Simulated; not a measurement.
1T (CdI2-type) ZrS2

These are r²SCAN (PAW) values and carry that method's errors.

Settings: plane-wave cutoff 600 eV, 12×12×6 k mesh (along the axes of the cell as run), scalar-relativistic PAW data made under PBE.

Cell (measured lattice):

ZrS2 is taken in the trigonal space group P-3m1 (No. 164), the CdI2 type structure, Pearson symbol hP3. Cell: a = b = 3.6620 Å, c = 5.8130 Å, α = β = 90.00°, γ = 120.00°. Zr on 1a sees 6 S at 2.560 Å (octahedral). S on 2d has 3 Zr at 2.560 Å (trigonal pyramidal). (Neighbours: up to the widest gap in distance over summed covalent radii, below 1.35, at either atom; cation-cation and far metal-metal contacts left out.)

- elastic constant C11: 148 GPa
- elastic constant C12: 31.9 GPa
- elastic constant C13: 12.2 GPa
- elastic constant C33: 44.2 GPa
- elastic constant C44: 11.0 GPa
- elastic constant C66: 58.2 GPa
- Voigt–Reuss–Hill bulk modulus: 42.7 GPa
- polycrystal shear modulus (Hill average): 27.1 GPa
- Young modulus: 67.1 GPa
- Poisson ratio: 0.238

Note: the cell isn't this level's own, so it is under some stress, which shifts stiffness and frequencies.

Elastic constants are with the ions relaxed.

Computing time: roughly 22 core-minutes.
